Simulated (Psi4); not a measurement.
# [SiH3]+ (SMILES [SiH3+]): TPSS/cc-pVQZ (sweep point 3)

What is the energy change on altering one bond length of [SiH3]+ at TPSS/cc-pVQZ (sweep point 3)? The job is set up through a Python script.

The results are computed with Psi4 1.11.

### Step 1. The molecule

[SiH3]+ has 4 atoms, charge +1, and is taken as a singlet. As SMILES, `[SiH3+]`. The coordinates come from a PBE0-D4/def2-TZVP relaxation.

Bond lengths: Si1–H2 1.472 Å, Si1–H3 1.472 Å, Si1–H4 1.472 Å. Angles: H2–Si1–H3 120.0°, H2–Si1–H4 120.0°, H3–Si1–H4 120.0°.

### Step 2. A single-point energy at TPSS/cc-pVQZ (sweep point 3)

job.py reads:

```python
import psi4

psi4.set_memory(1600000000)
psi4.set_num_threads(1)
psi4.core.set_output_file('psi4.out', False)

mol = psi4.geometry("""
1 1
Si     0.000000     0.000000     0.000000
H      0.686900     0.675400     1.113000
H     -0.118400    -1.467200    -0.009900
H     -0.568500     0.791700    -1.103100
symmetry c1
""")

psi4.set_options(dict(basis='cc-pVQZ', puream=True, scf_type='pk', dft_radial_points=99, dft_spherical_points=590))

energy_value = psi4.energy('tpss', molecule=mol)
print(f'tpss energy: {energy_value:.10f} Eh')
```

Run with:

```sh
$ python job.py
```

psi4.out:

```text
[...]
  Running in c1 symmetry.
[...]
  Nuclear repulsion =   15.721450087033412
[...]
  Multiplicity = 1
[...]
  Nalpha       = 8
  Nbeta        = 8
[...]
    Number of basis functions: 149
[...]
   @RKS iter   1:  -290.96436884254661   -3.65746e-02   1.04400e-03 ADIIS/DIIS
[...]
   @RKS iter   6:  -290.97362527784850   -1.64761e-08   5.55993e-08 DIIS
[...]
    Orbital Energies [Eh]
    ---------------------
    Doubly Occupied:
       1A    -66.046045     2A     -5.460681     3A     -3.846445
       4A     -3.830629     5A     -3.830629     6A     -0.778119
       7A     -0.610486     8A     -0.610477
[...]
  @RKS Final Energy:  -290.97362527784850
   => Energetics <=
    Nuclear Repulsion Energy =             15.7214500870334124
    One-Electron Energy =                -428.5438907158434176
    Two-Electron Energy =                 143.5900984363324540
    DFT Exchange-Correlation Energy =     -21.7412830853709700
    Empirical Dispersion Energy =           0.0000000000000000
    VV10 Nonlocal Energy =                  0.0000000000000000
    Total Energy =                       -290.9736252778484982
[...]
 Multipole Moments:
 ------------------------------------------------------------------------------------
     Multipole            Electronic (a.u.)      Nuclear  (a.u.)        Total (a.u.)
 ------------------------------------------------------------------------------------
 L = 1.  Multiply by 2.5417464519 to convert [e a0] to [Debye]
 Dipole X            :         -0.0000023            0.0000000           -0.0000023
 Dipole Y            :          0.0001203           -0.0000845            0.0000357
 Dipole Z            :         -0.0000051           -0.0000000           -0.0000051
 Magnitude           :                                                    0.0000362
[...]
```

The script printed:

```text
tpss energy: -290.9736252778 Eh
```

Run time: 23 s. Hardware: 1 thread of Intel Xeon 6975P-C (Granite Rapids), shared host; peak memory 1.5 GiB.

### Step 3. The distorted shape, same level

h3si.py reads:

```python
import psi4

psi4.set_memory('1600 MB')
psi4.set_num_threads(1)
psi4.core.set_output_file('h3si.out', False)

m = psi4.geometry("""
1 1
Si     0.113696    -0.158334     0.220612
H      0.800596     0.517066     1.333612
H     -0.004704    -1.625534     0.210712
H     -0.568500     0.791700    -1.103100
symmetry c1
""")

psi4.set_options(dict(basis='cc-pVQZ', puream=True, scf_type='pk', dft_radial_points=99, dft_spherical_points=590))

e = psi4.energy("tpss", molecule=m)
print(f'tpss energy: {e:.10f} Eh')
```

Run with:

```sh
$ python h3si.py
```

h3si.out:

```text
[...]
  Running in c1 symmetry.
[...]
  Nuclear repulsion =   14.844403831432540
[...]
  Multiplicity = 1
[...]
  Nalpha       = 8
  Nbeta        = 8
[...]
    Number of basis functions: 149
[...]
   @RKS iter   1:  -290.94471296211714   -6.53451e-02   9.69615e-04 DIIS/ADIIS
[...]
   @RKS iter   6:  -290.95276737098862   -4.66840e-07   3.79442e-07 DIIS
[...]
    Orbital Energies [Eh]
    ---------------------
    Doubly Occupied:
       1A    -66.059479     2A     -5.468075     3A     -3.853708
       4A     -3.839051     5A     -3.838096     6A     -0.765250
       7A     -0.610711     8A     -0.576611
[...]
  @RKS Final Energy:  -290.95276737098862
   => Energetics <=
    Nuclear Repulsion Energy =             14.8444038314325404
    One-Electron Energy =                -426.7973664862581700
    Two-Electron Energy =                 142.6749815618737784
    DFT Exchange-Correlation Energy =     -21.6747862780367626
    Empirical Dispersion Energy =           0.0000000000000000
    VV10 Nonlocal Energy =                  0.0000000000000000
    Total Energy =                       -290.9527673709886244
[...]
 Multipole Moments:
 ------------------------------------------------------------------------------------
     Multipole            Electronic (a.u.)      Nuclear  (a.u.)        Total (a.u.)
 ------------------------------------------------------------------------------------
 L = 1.  Multiply by 2.5417464519 to convert [e a0] to [Debye]
 Dipole X            :          0.0844326           -0.0961105           -0.0116779
 Dipole Y            :         -0.1174726            0.1337598            0.0162873
 Dipole Z            :          0.1638299           -0.1864898           -0.0226598
 Magnitude           :                                                    0.0302509
[...]
```

Standard output:

```text
tpss energy: -290.9527673710 Eh
```

Wall time 23 s (1 thread of Intel Xeon 6975P-C (Granite Rapids), shared host); peak memory 1.4 GiB.

### Step 4. Results

Level: TPSS/cc-pVQZ (sweep point 3).

| quantity | value |
| --- | --- |
| first shape: total energy | -290.97363 Eh |
| first shape: HOMO energy | -16.61 eV |
| first shape: LUMO energy | -11.01 eV |
| first shape: HOMO–LUMO gap | 5.60 eV |
| distorted shape: total energy | -290.95277 Eh |
| distorted shape: HOMO energy | -15.69 eV |
| distorted shape: LUMO energy | -10.97 eV |
| distorted shape: HOMO–LUMO gap | 4.72 eV |
| energy change with the Si1–H4 bond stretched from 1.472 to 1.766 Å | 0.568 eV |

With the Si1–H4 bond stretched from 1.472 to 1.766 Å the energy rises by 0.57 eV (54.8 kJ/mol). The first shape isn't relaxed at this level, so the change isn't measured from a minimum.
